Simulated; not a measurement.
in.yaml

```yaml
crystal:
  periodic: [false, false, false]
  atoms:
    - {symbol: Na, position_ang: [0.000000, 0.000000, 0.000000]}
    - {symbol: Na, position_ang: [0.000000, 0.000000, 3.152524]}
basis:
  gaussian: {orbitals: cc-pVQZ}
magnetization: {spin_polarized: true, initial_magnetization: 0}
hamiltonian: {xc: {name: r2SCAN}}
```

```sh
$ dft run in.yaml --threads 1 --pin off --events-out ev --progress --plain --max-ram 2393MiB
```

Roughly how long does this take on 1 thread of Arm Neoverse V1, shared host, and how much host memory?

47 s wall and 0.28 GiB.

```
534 factors; their error is unknown
mean field evaluation 1: about -8830.7059 eV, gradient 2.7e0 eV
mean field evaluation 2: about -8830.7889 eV, gradient 1.3e0 eV
mean field evaluation 4: about -8830.8166 eV, gradient 1.1e-1 eV
mean field evaluation 8: about -8830.7828 eV, gradient 8.2e-4 eV
mean field evaluation 16: about -8830.7847 eV, gradient 2.2e-1 eV
mean field evaluation 32: about -8830.7828 eV, gradient 6.1e-4 eV
mean field -8830.78609498 eV, -324.5254032687 hartree, gradient 9.0e-6 eV, S^2 0.121490; 10 other end points of the search recorded, 0 dependent functions left out
reference -8830.78614092 eV, -324.5254049571 hartree; 11, 11 occupied and 107, 107 virtual orbitals, 534 factors
Total energy: -8830.78614092 eV, -324.5254049571 hartree
```
